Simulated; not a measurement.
**BN, singlet: reading a ladder of total energies**

Geometry: a point of a stretch scan, not a stationary point.

```yaml
atoms:
  - { symbol: B, position_ang: [0.0000, 0.0000, 0.0000] }
  - { symbol: N, position_ang: [0.0000, 0.0000, 1.4070] }
```

Basis 6-31G. Only valence electrons are correlated (noble-gas cores frozen), which leaves 8 electrons in 16 orbitals. Prefix R: restricted or restricted open-shell reference.

Full CI is exact within this basis and frozen core; it isn't the basis-set limit.

The cluster runs stand on a determinant 0.40 eV above the lowest RHF solution, chosen by trial CCSD; the correlation energy below is counted from it.

Runs differ by some tens of microhartree through their thresholds, so steps under 0.03 kcal/mol mean nothing.

```json
{"level": "RHF determinant under the cluster runs", "total energy (hartree)": "-78.831731"}
{"level": "RMP2", "total energy (hartree)": "-79.091258"}
{"level": "RCCSD", "total energy (hartree)": "-79.079298"}
{"level": "RCCSD(T)", "total energy (hartree)": "-79.101530"}
{"level": "RCCSDT", "total energy (hartree)": "-79.101102"}
{"level": "RCCSDT(Q)", "total energy (hartree)": "-79.103633"}
{"level": "RCCSDTQ", "total energy (hartree)": "-79.102049"}
{"level": "full CI", "total energy (hartree)": "-79.102483"}
```

Task: What is the correlation energy at full CI, and what share of it do RMP2 and RCCSDTQ recover?

Result: E(corr) = -79.102483 − (-78.831731) = -0.270752 hartree = -7.368 eV. RMP2: -0.259527 / -0.270752 = 95.85 %. RCCSDTQ: -0.270318 / -0.270752 = 99.84 %.

Task: By how many kcal/mol does RCCSD(T) miss full CI (1 hartree = 627.509 kcal/mol), and which steps make up the rest?

Result: -79.101530 − (-79.102483) = 0.000953 hartree = 0.60 kcal/mol. Steps: RCCSDT − RCCSD(T) = 0.27, RCCSDT(Q) − RCCSDT = -1.59, RCCSDTQ − RCCSDT(Q) = 0.99, full CI − RCCSDTQ = -0.27 kcal/mol. That is within 1 kcal/mol of the reference in this basis, which itself misses far more of the correlation at the basis-set limit.

Cost: 24 timed runs behind this (inputs of 2 atoms) took 0.21 to 29 s of wall time each (median 1.9 s), on one thread of Arm Neoverse V2. Of these: CCSD(T)/6-31G (2 runs), 0.57 to 2 s each; CCSDT(Q)/6-31G (2 runs), 0.84 to 4.4 s each; CCSDTQ/6-31G (2 runs), 3.7 to 29 s each. Launch command: `dft run in.yaml --threads 1 --pin off --events-out ev --progress --plain --max-ram 2393MiB`. The times give a sense of scale, and aren't a controlled comparison. The hosts were shared with other jobs. The program was a development build.
